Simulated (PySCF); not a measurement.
# CH7NSi: core binding energies at several levels of theory, part 2 of 2

PySCF 2.14.0. Atoms count from 0. The steps go on from the part before.

### 7 X-ray photoelectron lines: HF, X2C

Job settings and geometry (Å):

```
{"job": {"kind": "xps", "xc": "HF"}, "charge": 0, "multiplicity": 1}
C     -1.333892    -0.108755     0.043676
N     -0.102541     0.642302     0.016793
Si     1.471681    -0.072336     0.091603
H     -1.198465    -1.067068    -0.483209
H     -2.141710     0.428317    -0.481302
H     -1.700215    -0.348285     1.061742
H     -0.193107     1.594445     0.352816
H      1.585034    -1.103225    -0.986534
H      1.818759    -0.762409     1.382451
H      2.461782     1.027049    -0.115400
```

Level: delta-SCF UKS HF, pcX-2 on the ionised atom, pcseg-1 elsewhere, spin-free X2C.

Log:

```text
ground state, core basis on atom 0 (C), 112 functions
  cycle   1  E = -385.86198309  |g| = 3.04e-01
  cycle   2  E = -385.89434310  |g| = 8.74e-02
  cycle   3  E = -385.89679703  |g| = 3.62e-02
  cycle   4  E = -385.89715568  |g| = 5.85e-03
  cycle   5  E = -385.89716698  |g| = 1.80e-03
  cycle   6  E = -385.89716824  |g| = 4.74e-04
  E(ground) = -385.89716824 Eh
hole in C 1s of atom 0
  cycle   1  E = -374.63692977  |g| = 1.49e+00
  cycle   2  E = -374.99382936  |g| = 7.48e-01
  cycle   3  E = -375.17413022  |g| = 1.05e-01
  cycle   4  E = -375.17877021  |g| = 2.43e-02
  cycle   5  E = -375.17934864  |g| = 1.62e-02
  cycle   6  E = -375.17979765  |g| = 9.22e-03
  cycle   7  E = -375.18002975  |g| = 2.42e-03
  cycle   8  E = -375.18004365  |g| = 5.25e-04
  cycle   9  E = -375.18004411  |g| = 1.71e-04
  E(ion) = -375.18004411 Eh   <S^2> = 0.7894   hole on atom = 1.000   binding energy = 291.628 eV
ground state, core basis on atom 1 (N), 112 functions
  cycle   1  E = -385.91324598  |g| = 3.26e-02
  cycle   2  E = -385.91335658  |g| = 5.61e-03
  cycle   3  E = -385.91336277  |g| = 2.89e-03
  cycle   4  E = -385.91336451  |g| = 4.02e-04
  E(ground) = -385.91336451 Eh
hole in N 1s of atom 1
  cycle   1  E = -370.36897993  |g| = 1.85e+00
  cycle   2  E = -370.78163535  |g| = 1.03e+00
  cycle   3  E = -371.06145443  |g| = 1.11e-01
  cycle   4  E = -371.06569395  |g| = 2.10e-02
  cycle   5  E = -371.06617512  |g| = 1.14e-02
  cycle   6  E = -371.06637351  |g| = 4.69e-03
  cycle   7  E = -371.06640997  |g| = 1.36e-03
  cycle   8  E = -371.06641279  |g| = 4.08e-04
  E(ion) = -371.06641279 Eh   <S^2> = 0.7759   hole on atom = 1.000   binding energy = 404.006 eV
ground state, core basis on atom 2 (Si), 123 functions
  cycle   1  E = -385.96962732  |g| = 7.48e-02
  cycle   2  E = -385.96987711  |g| = 1.21e-02
  cycle   3  E = -385.96989872  |g| = 5.95e-03
  cycle   4  E = -385.96990648  |g| = 8.48e-04
  cycle   5  E = -385.96990679  |g| = 2.17e-04
  E(ground) = -385.96990679 Eh
hole in Si 1s of atom 2
  cycle   1  E = -317.02817241  |g| = 4.31e+00
  cycle   2  E = -317.97249405  |g| = 9.96e-01
  cycle   3  E = -318.06494038  |g| = 8.72e-02
  cycle   4  E = -318.06691565  |g| = 2.72e-02
  cycle   5  E = -318.06725433  |g| = 6.96e-03
  cycle   6  E = -318.06729493  |g| = 2.90e-03
  cycle   7  E = -318.06730935  |g| = 1.57e-03
  cycle   8  E = -318.06731607  |g| = 6.55e-04
  cycle   9  E = -318.06731724  |g| = 2.68e-04
  E(ion) = -318.06731724 Eh   <S^2> = 0.7545   hole on atom = 1.000   binding energy = 1847.724 eV
hole in Si 2p of atom 2
  cycle   1  E = -381.74244711  |g| = 1.20e+00
  cycle   2  E = -382.02622374  |g| = 3.87e-01
  cycle   3  E = -382.05203383  |g| = 3.37e-02
  cycle   4  E = -382.05254399  |g| = 1.58e-02
  cycle   5  E = -382.05270805  |g| = 6.41e-03
  cycle   6  E = -382.05276766  |g| = 3.43e-03
  cycle   7  E = -382.05279544  |g| = 1.42e-03
  cycle   8  E = -382.05280065  |g| = 4.63e-04
  E(ion) = -382.05280065 Eh   <S^2> = 0.7592   hole on atom = 1.002   binding energy = 106.590 eV
  2p3/2 = 106.401 eV   2p1/2 = 106.996 eV
```

Run time: 5.7 s. Hardware: 1 thread of Arm Neoverse V2, shared host; peak memory 0.44 GiB.

Binding energies by hole, beside the orbital energy of the ground state; the difference holds orbital relaxation and, for a density functional, its self-interaction error:

| hole | stands for | environment | ΔSCF (eV; 2p as the shell's mean) | −ε (eV) | ⟨S²⟩ |
| --- | --- | --- | --- | --- | --- |
| C1s on C0 | C0 | methyl carbon bonded to N | 291.63 | 306.4 | 0.789 |
| N1s on N1 | N1 | nitrogen bonded to C, Si, H | 404.01 | 423.0 | 0.776 |
| Si1s on Si2 | Si2 | silicon bonded to N, 3 H | 1847.72 | 1876.0 | 0.754 |
| Si2p on Si2 | Si2 | silicon bonded to N, 3 H | 106.60 | 115.0 | 0.759 |

With the spin-orbit splitting: Si2 2p3/2 106.40, 2p1/2 107.00 eV. The table gives each 2p level as the mean over the whole 2p shell (two parts 2p3/2, one part 2p1/2), which differs a little from the single hole in the log.

### 8 Core-electron binding energies: SCAN, X2C

The job, as its differences from that of step 7:

```diff
@@ -1,2 +1,2 @@
-{"job": {"kind": "xps", "xc": "HF"}, "charge": 0, "multiplicity": 1}
+{"job": {"kind": "xps", "basis": "pcX-1"}, "charge": 0, "multiplicity": 1}
 C     -1.333892    -0.108755     0.043676
```

Method: delta-SCF UKS SCAN, pcX-1 on the ionised atom, pcseg-1 elsewhere, spin-free X2C.

Log:

```text
ground state, core basis on atom 0 (C), 91 functions
  cycle   1  E = -387.02885229  |g| = 4.21e-01
  cycle   2  E = -386.95901663  |g| = 6.76e-01
  cycle   3  E = -387.06933687  |g| = 6.33e-02
  cycle   4  E = -387.07032115  |g| = 2.31e-02
  cycle   5  E = -387.07043125  |g| = 7.27e-03
  cycle   6  E = -387.07044527  |g| = 6.38e-04
  cycle   7  E = -387.07044418  |g| = 2.45e-04
  E(ground) = -387.10636291 Eh
hole in C 1s of atom 0
  cycle   1  E = -375.80391549  |g| = 1.50e+00
  cycle   2  E = -375.13134046  |g| = 1.80e+00
  cycle   3  E = -376.30855054  |g| = 3.20e-01
  cycle   4  E = -376.34908414  |g| = 5.79e-02
  cycle   5  E = -376.35036753  |g| = 3.23e-02
  cycle   6  E = -376.35079639  |g| = 1.05e-02
  cycle   7  E = -376.35085934  |g| = 3.48e-03
  cycle   8  E = -376.35087446  |g| = 1.17e-03
  cycle   9  E = -376.35087679  |g| = 3.55e-04
  E(ion) = -376.38551902 Eh   <S^2> = 0.7704   hole on atom = 1.000   binding energy = 291.729 eV
ground state, core basis on atom 1 (N), 91 functions
  cycle   1  E = -387.07087038  |g| = 5.14e-02
  cycle   2  E = -387.07030840  |g| = 7.13e-02
  cycle   3  E = -387.07138238  |g| = 7.88e-03
  cycle   4  E = -387.07138903  |g| = 5.21e-03
  cycle   5  E = -387.07139713  |g| = 3.33e-04
  E(ground) = -387.10547565 Eh
hole in N 1s of atom 1
  cycle   1  E = -371.50848922  |g| = 1.86e+00
  cycle   2  E = -370.89414593  |g| = 2.04e+00
  cycle   3  E = -372.15732940  |g| = 3.81e-01
  cycle   4  E = -372.20440926  |g| = 5.78e-02
  cycle   5  E = -372.20568337  |g| = 1.87e-02
  cycle   6  E = -372.20584711  |g| = 6.14e-03
  cycle   7  E = -372.20586769  |g| = 1.29e-03
  cycle   8  E = -372.20586922  |g| = 5.78e-04
  cycle   9  E = -372.20586775  |g| = 9.52e-05
  E(ion) = -372.23913063 Eh   <S^2> = 0.7645   hole on atom = 1.000   binding energy = 404.534 eV
ground state, core basis on atom 2 (Si), 103 functions
  cycle   1  E = -387.16885878  |g| = 1.85e-01
  cycle   2  E = -387.16833421  |g| = 7.00e-02
  cycle   3  E = -387.16791703  |g| = 7.81e-02
  cycle   4  E = -387.16929910  |g| = 7.38e-03
  cycle   5  E = -387.16930287  |g| = 7.81e-04
  cycle   6  E = -387.16930387  |g| = 1.49e-04
  E(ground) = -387.16358779 Eh
hole in Si 1s of atom 2
  cycle   1  E = -318.24493195  |g| = 4.35e+00
  cycle   2  E = -318.53821743  |g| = 2.01e+00
  cycle   3  E = -319.06592824  |g| = 6.44e-01
  cycle   4  E = -319.22993123  |g| = 3.47e-01
  cycle   5  E = -319.28364588  |g| = 1.13e-01
  cycle   6  E = -319.29016155  |g| = 2.08e-02
  cycle   7  E = -319.29033014  |g| = 8.62e-03
  cycle   8  E = -319.29036736  |g| = 2.53e-03
  cycle   9  E = -319.29037125  |g| = 3.81e-04
  E(ion) = -319.29306399 Eh   <S^2> = 0.7522   hole on atom = 1.000   binding energy = 1846.851 eV
hole in Si 2p of atom 2
  cycle   1  E = -382.90209866  |g| = 1.23e+00
  cycle   2  E = -382.88282207  |g| = 9.86e-01
  cycle   3  E = -383.18221352  |g| = 2.42e-01
  cycle   4  E = -383.20612331  |g| = 1.28e-01
  cycle   5  E = -383.21333938  |g| = 3.25e-02
  cycle   6  E = -383.21389823  |g| = 6.32e-03
  cycle   7  E = -383.21391402  |g| = 2.63e-03
  cycle   8  E = -383.21391769  |g| = 4.50e-04
  E(ion) = -383.21919604 Eh   <S^2> = 0.7515   hole on atom = 1.002   binding energy = 107.332 eV
  2p3/2 = 107.102 eV   2p1/2 = 107.723 eV
```

It took 9.8 s on 1 thread of Arm Neoverse V2, shared host; peak memory 0.44 GiB.

Binding energies by hole, beside the orbital energy of the ground state; the difference holds orbital relaxation and, for a density functional, its self-interaction error:

| hole | stands for | environment | ΔSCF (eV; 2p as the shell's mean) | −ε (eV) | ⟨S²⟩ |
| --- | --- | --- | --- | --- | --- |
| C1s on C0 | C0 | methyl carbon bonded to N | 291.73 | 274.2 | 0.770 |
| N1s on N1 | N1 | nitrogen bonded to C, Si, H | 404.53 | 385.3 | 0.764 |
| Si1s on Si2 | Si2 | silicon bonded to N, 3 H | 1846.85 | 1793.3 | 0.752 |
| Si2p on Si2 | Si2 | silicon bonded to N, 3 H | 107.31 | 96.2 | 0.752 |

With the spin-orbit splitting: Si2 2p3/2 107.10, 2p1/2 107.72 eV. The table gives each 2p level as the mean over the whole 2p shell (two parts 2p3/2, one part 2p1/2), which differs a little from the single hole in the log.

### 9 X-ray photoelectron lines: SCAN, X2C

The job, as its differences from that of step 8:

```diff
@@ -1,2 +1,2 @@
-{"job": {"kind": "xps", "basis": "pcX-1"}, "charge": 0, "multiplicity": 1}
+{"job": {"kind": "xps", "basis": "def2-TZVP"}, "charge": 0, "multiplicity": 1}
 C     -1.333892    -0.108755     0.043676
```

Method: delta-SCF UKS SCAN, def2-TZVP on the ionised atom, pcseg-1 elsewhere, spin-free X2C.

Log:

```text
ground state, core basis on atom 0 (C), 98 functions
  cycle   1  E = -387.04507372  |g| = 4.32e-01
  cycle   2  E = -386.96782717  |g| = 7.03e-01
  cycle   3  E = -387.08796981  |g| = 6.61e-02
  cycle   4  E = -387.08906503  |g| = 2.47e-02
  cycle   5  E = -387.08919333  |g| = 7.41e-03
  cycle   6  E = -387.08920821  |g| = 7.50e-04
  cycle   7  E = -387.08920501  |g| = 3.04e-04
  E(ground) = -387.12548159 Eh
hole in C 1s of atom 0
  cycle   1  E = -375.82185621  |g| = 1.46e+00
  cycle   2  E = -375.18891649  |g| = 1.66e+00
  cycle   3  E = -376.30006612  |g| = 3.55e-01
  cycle   4  E = -376.35500295  |g| = 4.88e-02
  cycle   5  E = -376.35619319  |g| = 2.15e-02
  cycle   6  E = -376.35639274  |g| = 1.02e-02
  cycle   7  E = -376.35644993  |g| = 4.06e-03
  cycle   8  E = -376.35646765  |g| = 1.24e-03
  cycle   9  E = -376.35646964  |g| = 4.19e-04
  E(ion) = -376.39112464 Eh   <S^2> = 0.7694   hole on atom = 1.000   binding energy = 292.097 eV
ground state, core basis on atom 1 (N), 98 functions
  cycle   1  E = -387.10246515  |g| = 2.27e-02
  cycle   2  E = -387.10242985  |g| = 2.57e-02
  cycle   3  E = -387.10257264  |g| = 5.40e-03
  cycle   4  E = -387.10257648  |g| = 2.37e-03
  cycle   5  E = -387.10257886  |g| = 5.89e-04
  cycle   6  E = -387.10257895  |g| = 7.04e-05
  E(ground) = -387.13721485 Eh
hole in N 1s of atom 1
  cycle   1  E = -371.53423127  |g| = 1.81e+00
  cycle   2  E = -370.94600262  |g| = 1.87e+00
  cycle   3  E = -372.14678020  |g| = 4.35e-01
  cycle   4  E = -372.21581689  |g| = 5.67e-02
  cycle   5  E = -372.21718184  |g| = 1.66e-02
  cycle   6  E = -372.21732037  |g| = 4.88e-03
  cycle   7  E = -372.21733389  |g| = 1.70e-03
  cycle   8  E = -372.21733607  |g| = 5.05e-04
  cycle   9  E = -372.21733502  |g| = 1.36e-04
  E(ion) = -372.25067803 Eh   <S^2> = 0.7640   hole on atom = 1.000   binding energy = 405.083 eV
ground state, core basis on atom 2 (Si), 100 functions
  cycle   1  E = -387.11795400  |g| = 4.63e-02
  cycle   2  E = -387.11801144  |g| = 3.18e-02
  cycle   3  E = -387.11813993  |g| = 5.61e-03
  cycle   4  E = -387.11814871  |g| = 1.68e-03
  cycle   5  E = -387.11814939  |g| = 6.93e-04
  cycle   6  E = -387.11814919  |g| = 1.79e-04
  E(ground) = -387.11330232 Eh
hole in Si 1s of atom 2
  cycle   1  E = -318.17552919  |g| = 2.95e+00
  cycle   2  E = -318.39293498  |g| = 1.61e+00
  cycle   3  E = -318.90667023  |g| = 5.73e-01
  cycle   4  E = -319.07180407  |g| = 2.49e-01
  cycle   5  E = -319.09758489  |g| = 8.89e-02
  cycle   6  E = -319.10185324  |g| = 1.17e-02
  cycle   7  E = -319.10190474  |g| = 5.43e-03
  cycle   8  E = -319.10191886  |g| = 1.21e-03
  cycle   9  E = -319.10191954  |g| = 3.11e-04
  E(ion) = -319.10508075 Eh   <S^2> = 0.7520   hole on atom = 1.000   binding energy = 1850.598 eV
hole in Si 2p of atom 2
  cycle   1  E = -382.85120249  |g| = 1.18e+00
  cycle   2  E = -382.81587311  |g| = 9.23e-01
  cycle   3  E = -383.11569166  |g| = 2.83e-01
  cycle   4  E = -383.15273207  |g| = 1.21e-01
  cycle   5  E = -383.15924302  |g| = 3.03e-02
  cycle   6  E = -383.15972076  |g| = 6.99e-03
  cycle   7  E = -383.15974233  |g| = 1.81e-03
  cycle   8  E = -383.15974504  |g| = 5.61e-04
  cycle   9  E = -383.15974480  |g| = 1.00e-04
  E(ion) = -383.16731532 Eh   <S^2> = 0.7515   hole on atom = 1.003   binding energy = 107.376 eV
  2p3/2 = 107.153 eV   2p1/2 = 107.764 eV
```

Run time: 12 s. Hardware: 1 thread of Arm Neoverse V2, shared host; peak memory 0.44 GiB.

The holes in one table. −ε is the ground-state orbital energy:

| hole | stands for | environment | ΔSCF (eV; 2p as the shell's mean) | −ε (eV) | ⟨S²⟩ |
| --- | --- | --- | --- | --- | --- |
| C1s on C0 | C0 | methyl carbon bonded to N | 292.10 | 274.2 | 0.769 |
| N1s on N1 | N1 | nitrogen bonded to C, Si, H | 405.08 | 385.5 | 0.764 |
| Si1s on Si2 | Si2 | silicon bonded to N, 3 H | 1850.60 | 1794.2 | 0.752 |
| Si2p on Si2 | Si2 | silicon bonded to N, 3 H | 107.36 | 96.2 | 0.751 |

With the spin-orbit splitting: Si2 2p3/2 107.15, 2p1/2 107.76 eV. The table gives each 2p level as the mean over the whole 2p shell (two parts 2p3/2, one part 2p1/2), which differs a little from the single hole in the log.

### 10 Core-electron binding energies: SCAN, non-relativistic

The job, as its differences from that of step 9:

```diff
@@ -1,2 +1,2 @@
-{"job": {"kind": "xps", "basis": "def2-TZVP"}, "charge": 0, "multiplicity": 1}
+{"job": {"kind": "xps", "x2c": false}, "charge": 0, "multiplicity": 1}
 C     -1.333892    -0.108755     0.043676
```

With the program's defaults for keys left out, this is: delta-SCF UKS SCAN, pcX-2 on the ionised atom, pcseg-1 elsewhere, non-relativistic.

Log:

```text
ground state, core basis on atom 0 (C), 112 functions
  cycle   1  E = -386.45321562  |g| = 4.33e-01
  cycle   2  E = -386.37856342  |g| = 6.95e-01
  cycle   3  E = -386.49551569  |g| = 6.87e-02
  cycle   4  E = -386.49665507  |g| = 2.64e-02
  cycle   5  E = -386.49679674  |g| = 7.99e-03
  cycle   6  E = -386.49681227  |g| = 7.29e-04
  cycle   7  E = -386.49681407  |g| = 2.64e-04
  E(ground) = -386.53284771 Eh
hole in C 1s of atom 0
  cycle   1  E = -375.23119080  |g| = 1.50e+00
  cycle   2  E = -374.53372754  |g| = 1.83e+00
  cycle   3  E = -375.74152781  |g| = 3.12e-01
  cycle   4  E = -375.77979541  |g| = 6.18e-02
  cycle   5  E = -375.78123604  |g| = 2.62e-02
  cycle   6  E = -375.78148007  |g| = 1.34e-02
  cycle   7  E = -375.78156722  |g| = 4.60e-03
  cycle   8  E = -375.78158451  |g| = 1.61e-03
  cycle   9  E = -375.78158892  |g| = 4.55e-04
  E(ion) = -375.81627508 Eh   <S^2> = 0.7710   hole on atom = 1.000   binding energy = 291.613 eV
ground state, core basis on atom 1 (N), 112 functions
  cycle   1  E = -386.51125307  |g| = 4.94e-02
  cycle   2  E = -386.51117976  |g| = 3.03e-02
  cycle   3  E = -386.51126377  |g| = 2.25e-02
  cycle   4  E = -386.51136235  |g| = 4.29e-03
  cycle   5  E = -386.51136892  |g| = 6.26e-04
  cycle   6  E = -386.51136860  |g| = 7.77e-05
  E(ground) = -386.54574184 Eh
hole in N 1s of atom 1
  cycle   1  E = -370.94992958  |g| = 1.86e+00
  cycle   2  E = -370.31799136  |g| = 2.07e+00
  cycle   3  E = -371.60887054  |g| = 3.68e-01
  cycle   4  E = -371.65245325  |g| = 6.27e-02
  cycle   5  E = -371.65394586  |g| = 1.89e-02
  cycle   6  E = -371.65410865  |g| = 6.73e-03
  cycle   7  E = -371.65413370  |g| = 1.73e-03
  cycle   8  E = -371.65413486  |g| = 6.87e-04
  cycle   9  E = -371.65413471  |g| = 1.50e-04
  E(ion) = -371.68736292 Eh   <S^2> = 0.7652   hole on atom = 1.000   binding energy = 404.317 eV
ground state, core basis on atom 2 (Si), 123 functions
  cycle   1  E = -386.53704987  |g| = 2.79e-02
  cycle   2  E = -386.53705836  |g| = 1.95e-02
  cycle   3  E = -386.53712104  |g| = 8.44e-03
  cycle   4  E = -386.53713500  |g| = 3.56e-03
  cycle   5  E = -386.53713858  |g| = 4.27e-04
  E(ground) = -386.53297356 Eh
hole in Si 1s of atom 2
  cycle   1  E = -317.78232692  |g| = 4.32e+00
  cycle   2  E = -318.01777781  |g| = 2.05e+00
  cycle   3  E = -318.56728764  |g| = 6.90e-01
  cycle   4  E = -318.75804799  |g| = 3.65e-01
  cycle   5  E = -318.81595056  |g| = 1.21e-01
  cycle   6  E = -318.82332901  |g| = 2.34e-02
  cycle   7  E = -318.82352397  |g| = 1.01e-02
  cycle   8  E = -318.82357189  |g| = 3.09e-03
  cycle   9  E = -318.82357703  |g| = 5.19e-04
  cycle  10  E = -318.82357714  |g| = 1.20e-04
  E(ion) = -318.82629866 Eh   <S^2> = 0.7523   hole on atom = 1.000   binding energy = 1842.392 eV
hole in Si 2p of atom 2
  cycle   1  E = -382.27399947  |g| = 1.22e+00
  cycle   2  E = -382.23151737  |g| = 1.01e+00
  cycle   3  E = -382.54961843  |g| = 2.69e-01
  cycle   4  E = -382.57936843  |g| = 1.34e-01
  cycle   5  E = -382.58713934  |g| = 3.63e-02
  cycle   6  E = -382.58780369  |g| = 8.05e-03
  cycle   7  E = -382.58782808  |g| = 3.41e-03
  cycle   8  E = -382.58783390  |g| = 6.18e-04
  cycle   9  E = -382.58783460  |g| = 1.38e-04
  E(ion) = -382.59507547 Eh   <S^2> = 0.7518   hole on atom = 1.002   binding energy = 107.156 eV
  2p3/2 = 106.932 eV   2p1/2 = 107.549 eV
```

Run time: 13 s. Hardware: 1 thread of Arm Neoverse V2, shared host; peak memory 0.44 GiB.

The holes in one table. −ε is the ground-state orbital energy:

| hole | stands for | environment | ΔSCF (eV; 2p as the shell's mean) | −ε (eV) | ⟨S²⟩ |
| --- | --- | --- | --- | --- | --- |
| C1s on C0 | C0 | methyl carbon bonded to N | 291.61 | 274.2 | 0.771 |
| N1s on N1 | N1 | nitrogen bonded to C, Si, H | 404.32 | 385.4 | 0.765 |
| Si1s on Si2 | Si2 | silicon bonded to N, 3 H | 1842.39 | 1789.1 | 0.752 |
| Si2p on Si2 | Si2 | silicon bonded to N, 3 H | 107.14 | 96.1 | 0.752 |

With the spin-orbit splitting: Si2 2p3/2 106.93, 2p1/2 107.55 eV. The table gives each 2p level as the mean over the whole 2p shell (two parts 2p3/2, one part 2p1/2), which differs a little from the single hole in the log.

### 11 Outcome

What follows sums up all 2 parts.

```
                                           quantity                  value
                                        point group                     C1
               rotational constants (main isotopes)  29.99, 5.14, 4.77 GHz
                   C1s binding energies, SCAN/pcX-2           C0 291.72 eV
                   N1s binding energies, SCAN/pcX-2           N1 404.53 eV
                  Si1s binding energies, SCAN/pcX-2         Si2 1846.74 eV
                  Si2p binding energies, SCAN/pcX-2          Si2 107.09 eV
                  C1s binding energies, B3LYP/pcX-2           C0 291.80 eV
                  N1s binding energies, B3LYP/pcX-2           N1 404.44 eV
                 Si1s binding energies, B3LYP/pcX-2         Si2 1845.44 eV
                 Si2p binding energies, B3LYP/pcX-2          Si2 107.11 eV
                   C1s binding energies, PBE0/pcX-2           C0 291.21 eV
                   N1s binding energies, PBE0/pcX-2           N1 404.00 eV
                  Si1s binding energies, PBE0/pcX-2         Si2 1844.56 eV
                  Si2p binding energies, PBE0/pcX-2          Si2 106.74 eV
                    C1s binding energies, PBE/pcX-2           C0 290.82 eV
                    N1s binding energies, PBE/pcX-2           N1 403.71 eV
                   Si1s binding energies, PBE/pcX-2         Si2 1843.40 eV
                   Si2p binding energies, PBE/pcX-2          Si2 106.42 eV
                     C1s binding energies, HF/pcX-2           C0 291.63 eV
                     N1s binding energies, HF/pcX-2           N1 404.01 eV
                    Si1s binding energies, HF/pcX-2         Si2 1847.72 eV
                    Si2p binding energies, HF/pcX-2          Si2 106.60 eV
                   C1s binding energies, SCAN/pcX-1           C0 291.73 eV
                   N1s binding energies, SCAN/pcX-1           N1 404.53 eV
                  Si1s binding energies, SCAN/pcX-1         Si2 1846.85 eV
                  Si2p binding energies, SCAN/pcX-1          Si2 107.31 eV
               C1s binding energies, SCAN/def2-TZVP           C0 292.10 eV
               N1s binding energies, SCAN/def2-TZVP           N1 405.08 eV
              Si1s binding energies, SCAN/def2-TZVP         Si2 1850.60 eV
              Si2p binding energies, SCAN/def2-TZVP          Si2 107.36 eV
 C1s binding energies, SCAN/pcX-2, non-relativistic           C0 291.61 eV
 N1s binding energies, SCAN/pcX-2, non-relativistic           N1 404.32 eV
Si1s binding energies, SCAN/pcX-2, non-relativistic         Si2 1842.39 eV
Si2p binding energies, SCAN/pcX-2, non-relativistic          Si2 107.14 eV
```

What this shows: Single values in the summary come from the first run of each kind that ended normally (SCAN/pcX-2), which need not be the best level. Relaxing lowered the energy by 0.104 eV in 5 steps; the close pair that moved most is Si2–H7, from 1.456 to 1.496 Å.
